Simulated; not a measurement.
**Computed against measured: atomisation enthalpy at 298 K**

6 molecules; the atomisation enthalpy at 298 K in kJ/mol, computed less measured. Shapes, held fixed at every level: PBE0-D4/def2-TZVP. Flexible molecules stand in one conformer, not always the lowest. Thermal terms are harmonic and unscaled (PBE0-D4/def2-TZVP); the spin-orbit lowering of the free atoms is taken from their spectra. Programs: an electronic-structure code. Measured values: Active Thermochemical Tables, CRC Handbook of Chemistry and Physics.

Levels: A = HF/def2-TZVPP; B = wB97M-V/def2-TZVPP; C = CCSD(T)/CBS estimate.

```
                    molecule  from tabulated heats      A    B    C
             C2H2O (ethynol)                  2026   -689   +1   -8
      C2H3O (acetyl radical)                  2347   -696   +6   -8
         C3H5NO (acrylamide)                  4092  -1286  +15  -14
C4H6S (2,3-dihydrothiophene)                  4362  -1210  +21   -3
  C5H10S (cyclopentanethiol)                  6089  -1621  +19  -10
    C6H10 (SMILES CC1CC=CC1)                  6467  -1659  +16  -10
```

Which level does best on this set, which worst, and which err to one side?


```json
{"level": "HF/def2-TZVPP", "kind": "Hartree–Fock", "mean error": "-1193.5", "mean absolute error": "1193.5", "worst case": "C6H10"}
{"level": "wB97M-V/def2-TZVPP", "kind": "range-separated hybrid", "mean error": "+13.0", "mean absolute error": "13.0", "worst case": "C4H6S"}
{"level": "CCSD(T)/CBS estimate", "kind": "coupled cluster or CI", "mean error": "-8.8", "mean absolute error": "8.8", "worst case": "C3H5NO"}
```

On this set CCSD(T)/CBS estimate has the smallest mean absolute error and HF/def2-TZVPP the largest. HF/def2-TZVPP is too low in 6 of 6; wB97M-V/def2-TZVPP is too high in 6 of 6; CCSD(T)/CBS estimate is too low in 6 of 6. Heats of the atoms come from ATcT where it has them. The levels differ in basis as well as in method. The tabulated value of C6H10 is in doubt (older tables, estimates, or at odds with other calculations) and kept here. Over the 5 molecules whose values aren't doubted the mean absolute errors are A 1100.4; B 12.4; C 8.6. For HF/def2-TZVPP the error tends to grow with the atomisation enthalpy. Hartree–Fock lacks correlation and underbinds. Open shells run unrestricted. The CBS estimate extrapolates MP2 from def2-TZVPP and def2-QZVPP and adds CCSD(T) − MP2 in the triple-zeta set, cores frozen. The set is small.

Cost: 24 timed runs behind this (inputs of 5 to 16 atoms) took 1.7 s to 3 min of wall time each (median 14 s), on 2 to 4 threads of various AMD EPYC and Arm Neoverse processors (where recorded), plus one NVIDIA H100 GPU for 8 of the runs. Of these: wB97M-V/def2-TZVPP single point (6 runs), 1.7 to 11 s each on 2 to 4 threads, plus one NVIDIA H100 GPU for 2 of the runs; PBE0-D4/def2-TZVP vibrational analysis (6 runs), 10 s to 3 min each on 2 to 4 threads, plus one NVIDIA H100 GPU for 2 of the runs. The times give a sense of scale, and aren't a controlled comparison. Some hosts and some GPUs were shared, and the program was a development build.
